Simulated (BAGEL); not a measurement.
# C2HN (SMILES C#C[N]): a chain of runs, part 2 of 2

BAGEL 1.2.2.

### 4 The doublet cation: a single-point energy at ROHF/def2-SVP (density fitting with tzvpp-jkfit, property ionisation energy) (run 10)

The input, job.json:

```json
{ "bagel": [

{
  "title": "molecule",
  "basis": "svp",
  "df_basis": "tzvpp-jkfit",
  "angstrom": true,
  "geometry": [
    { "atom": "C", "xyz": [   -0.395460,    0.475640,   -0.264250 ] },
    { "atom": "C", "xyz": [    0.356060,   -0.419630,    0.235850 ] },
    { "atom": "N", "xyz": [    1.073050,   -1.260060,    0.699440 ] },
    { "atom": "H", "xyz": [   -1.033650,    1.204050,   -0.671050 ] }
  ]
},
{ "title": "rohf", "charge": 1, "nopen": 1, "thresh": 1.0e-5 },
{ "title": "print", "file": "orbitals.molden", "orbitals": true }

]}
```

Run with:

```bash
$ BAGEL_NUM_THREADS=1 BAGEL job.json > job.out
```

Output:

```text
* using 1 threads per process

  ===============================================================
  ===============================================================

  *** Geometry ***

  { "atom" : "C", "xyz" : [     -0.747311,      0.898829,     -0.499360 ] },
  { "atom" : "C", "xyz" : [      0.672856,     -0.792986,      0.445692 ] },
  { "atom" : "N", "xyz" : [      2.027771,     -2.381168,      1.321750 ] },
  { "atom" : "H", "xyz" : [     -1.953315,      2.275325,     -1.268101 ] },

  Number of auxiliary basis functions:      245

  Since a DF basis is specified, we compute 2- and 3-index integrals:
    o Being stored without compression. Storage requirement is 0.004 GB

  Number of basis functions:       47
  Number of electrons      :       20

    * METHOD: MOLECULE                             0.13

  *** Open-shell HF ***

  === Nuclear Repulsion ===
    47.9786139174

      * DIIS with orbital gradients will be used.

  === ROHF iteration (svp) ===
      0       -130.03852360          0.05089159           0.02
      1       -130.05448249          0.05266654           0.03
      2       -130.02042075          0.06106367           0.03
      3       -130.15320870          0.00419037           0.03
      4       -130.15315343          0.00203096           0.02
      5       -130.15376677          0.00140769           0.03
      6       -130.15420106          0.00134457           0.03
      7       -130.15501929          0.00115237           0.03
      8       -130.15448788          0.00164162           0.03
      9       -130.15691883          0.00047069           0.03
     10       -130.15680592          0.00012019           0.03
     11       -130.15655207          0.00010535           0.03
     12       -130.15666343          0.00003225           0.02
     13       -130.15664828          0.00002234           0.03
     14       -130.15664068          0.00001247           0.03
     15       -130.15663489          0.00000551           0.02
    * SCF iteration converged.

    * S^2 (ROHF) is 0.7500

    * Permanent dipole moment:
           (    1.131230,    -1.325206,     0.736389) a.u.

    * METHOD: ROHF                                 0.53

    * METHOD: PRINT                                0.01

  ===============================================================
```

It took 1.1 s on 1 thread of Intel Xeon at 2.50GHz (Skylake/Cascade Lake), shared host; peak memory 0.081 GiB.

Runs 11 to 15 aren't shown in full; the table further down has their settings and results.

### 5 The doublet cation: the energy at ROHF/def2-SVP (density fitting with tzvpp-jkfit, property ionisation energy) (run 16)

The input, input.json:

```json
{ "bagel": [

{
  "title": "molecule",
  "basis": "svp",
  "df_basis": "tzvpp-jkfit",
  "angstrom": true,
  "geometry": [
    { "atom": "C", "xyz": [   -0.395460,    0.475640,   -0.264250 ] },
    { "atom": "C", "xyz": [    0.356060,   -0.419630,    0.235850 ] },
    { "atom": "N", "xyz": [    1.073050,   -1.260060,    0.699440 ] },
    { "atom": "H", "xyz": [   -1.033650,    1.204050,   -0.671050 ] }
  ]
},
{ "title": "rohf", "charge": 1, "nopen": 1, "thresh": 1.0e-10 },
{ "title": "print", "file": "orbitals.molden", "orbitals": true }

]}
```

Run with:

```bash
$ BAGEL_NUM_THREADS=1 BAGEL input.json > input.out
```

Output:

```text
* using 1 threads per process

  ===============================================================
  ===============================================================

  *** Geometry ***

  { "atom" : "C", "xyz" : [     -0.747311,      0.898829,     -0.499360 ] },
  { "atom" : "C", "xyz" : [      0.672856,     -0.792986,      0.445692 ] },
  { "atom" : "N", "xyz" : [      2.027771,     -2.381168,      1.321750 ] },
  { "atom" : "H", "xyz" : [     -1.953315,      2.275325,     -1.268101 ] },

  Number of auxiliary basis functions:      245

  Since a DF basis is specified, we compute 2- and 3-index integrals:
    o Being stored without compression. Storage requirement is 0.004 GB

  Number of basis functions:       47
  Number of electrons      :       20

    * METHOD: MOLECULE                             0.12

  *** Open-shell HF ***

  === Nuclear Repulsion ===
    47.9786139174

      * DIIS with orbital gradients will be used.

  === ROHF iteration (svp) ===
      0       -130.03852360          0.05089159           0.02
      1       -130.05448249          0.05266654           0.02
      2       -130.02042075          0.06106367           0.02
      3       -130.15320870          0.00419037           0.02
      4       -130.15315343          0.00203096           0.02
      5       -130.15376677          0.00140769           0.02
      6       -130.15420106          0.00134457           0.02
      7       -130.15501929          0.00115237           0.02
      8       -130.15448788          0.00164162           0.03
      9       -130.15691883          0.00047069           0.03
     10       -130.15680592          0.00012019           0.02
     11       -130.15655207          0.00010535           0.02
     12       -130.15666343          0.00003225           0.02
     13       -130.15664828          0.00002234           0.03
     14       -130.15664068          0.00001247           0.03
     15       -130.15663489          0.00000551           0.03
     16       -130.15663915          0.00000346           0.02
     17       -130.15663888          0.00000072           0.03
     18       -130.15663759          0.00000036           0.03
     19       -130.15663761          0.00000021           0.03
     20       -130.15663766          0.00000017           0.03
     21       -130.15663768          0.00000016           0.03
     22       -130.15663766          0.00000015           0.03
     23       -130.15663766          0.00000015           0.03
     24       -130.15663766          0.00000015           0.03
     25       -130.15663766          0.00000015           0.03
     26       -130.15663766          0.00000015           0.03
[... 60 lines of this table left out ...]
     87       -130.15663770          0.00000012           0.03
     88       -130.15663769          0.00000011           0.03
     89       -130.15663769          0.00000016           0.02
     90       -130.15663769          0.00000030           0.02
     91       -130.15663768          0.00000078           0.02
     92       -130.15663770          0.00000033           0.03
     93       -130.15663770          0.00000028           0.03
     94       -130.15663769          0.00000050           0.02
     95       -130.15663770          0.00000021           0.03
     96       -130.15663769          0.00000050           0.03
     97       -130.15663768          0.00000046           0.03
     98       -130.15663770          0.00000028           0.03
     99       -130.15663760          0.00000175           0.03
    * Max iteration reached in SCF.

    * S^2 (ROHF) is 0.7500

    * Permanent dipole moment:
           (    1.131120,    -1.325003,     0.736437) a.u.

    * METHOD: ROHF                                 2.65

    * METHOD: PRINT                                0.00

  ===============================================================
```

It took 3.3 s on 1 thread of Intel Xeon at 2.50GHz (Skylake/Cascade Lake), shared host; peak memory 0.081 GiB.

The iterations ended before the threshold was met.

### 6 Overview of the runs

| run | level | SCF convergence threshold | opt kind | partner | energy (Eh) | wall time |
| --- | --- | --- | --- | --- | --- | --- |
| 1 | UHF/def2-SV(P) (density fitting with tzvpp-jkfit, property bond length) | – | energy | base | not converged | 47 s |
| 2 | UHF/def2-SVP (density fitting with tzvpp-jkfit, property bond length) | – | energy | base | -130.576458 | 40 s |
| 3 | UHF/def2-SVPD (density fitting with tzvpp-jkfit, property bond length) | – | energy | base | not converged | 78 s |
| 4 | UHF/def2-TZVP (density fitting with tzvpp-jkfit, property bond length) | – | energy | base | -130.727813 | 84 s |
| 5 | UHF/def2-TZVPP (density fitting with tzvpp-jkfit, property bond length) | – | energy | base | -130.728187 | 2.8 min |
| 6 | UHF/def2-TZVPPD (density fitting with tzvpp-jkfit, property bond length) | – | energy | base | -130.728335 | 2.2 min |
| 7 | ROHF/def2-SVP (density fitting with tzvpp-jkfit, property ionisation energy) | 0.0001 | – | base | -130.522179 | 0.92 s |
| 8 | ROHF/def2-SVP (density fitting with tzvpp-jkfit, property ionisation energy) | 0.0001 | – | cation | -130.156663 | 0.99 s |
| 9 | ROHF/def2-SVP (density fitting with tzvpp-jkfit, property ionisation energy) | 1e-05 | – | base | -130.522117 | 1 s |
| 10 | ROHF/def2-SVP (density fitting with tzvpp-jkfit, property ionisation energy) | 1e-05 | – | cation | -130.156635 | 1.1 s |
| 11 | ROHF/def2-SVP (density fitting with tzvpp-jkfit, property ionisation energy) | 1e-06 | – | base | -130.522132 | 1 s |
| 12 | ROHF/def2-SVP (density fitting with tzvpp-jkfit, property ionisation energy) | 1e-06 | – | cation | -130.156639 | 1.2 s |
| 13 | ROHF/def2-SVP (density fitting with tzvpp-jkfit, property ionisation energy) | 1e-08 | – | base | -130.522131 | 1.2 s |
| 14 | ROHF/def2-SVP (density fitting with tzvpp-jkfit, property ionisation energy) | 1e-08 | – | cation | not converged | 3 s |
| 15 | ROHF/def2-SVP (density fitting with tzvpp-jkfit, property ionisation energy) | 1e-10 | – | base | -130.522131 | 1.4 s |
| 16 | ROHF/def2-SVP (density fitting with tzvpp-jkfit, property ionisation energy) | 1e-10 | – | cation | not converged | 3.3 s |

Convergence of the total energy of triplet C2HN with the basis set, against the last point:

| basis set | from the last (mEh) | wall time |
| --- | --- | --- |
| def2-SVP | +151.877 | 40 s |
| def2-TZVP | +0.522 | 84 s |
| def2-TZVPP | +0.148 | 2.8 min |
| def2-TZVPPD | +0.000 | 2.2 min |

Convergence of the total energy of triplet C2HN with the SCF convergence threshold, against the last point:

| SCF convergence threshold | from the last (mEh) | wall time |
| --- | --- | --- |
| 0.0001 Eh | -0.047 | 0.92 s |
| 1e-05 Eh | +0.015 | 1 s |
| 1e-06 Eh | -0.001 | 1 s |
| 1e-08 Eh | +0.000 | 1.2 s |
| 1e-10 Eh | +0.000 | 1.4 s |

### 7 What came out

This closing draws on all 2 parts.

| quantity | value |
| --- | --- |
| run 15, ROHF/def2-SVP: total energy | -130.52213 Eh |
| run 15, ROHF/def2-SVP: dipole moment | 3.88 D |
| run 15, ROHF/def2-SVP: ⟨S²⟩ | 2.000 |
| vertical ionisation energy (to the doublet cation) | 9.946 eV |

**Reading.** For the total energy of triplet C2HN to stay within 10 mEh of the last point, def2-TZVP is the first point of the series from which all later ones do (84 s against 2.2 min). For the total energy of triplet C2HN to stay within 2 mEh of the last point, def2-TZVP is the first point of the series from which all later ones do (84 s against 2.2 min). For the total energy of triplet C2HN to stay within 0.01 mEh of the last point, 1e-06 Eh is the first point of the series from which all later ones do (1 s against 1.4 s). All runs together took 9.4 min, the longest 2.8 min. 4 of the 16 runs did not end normally.
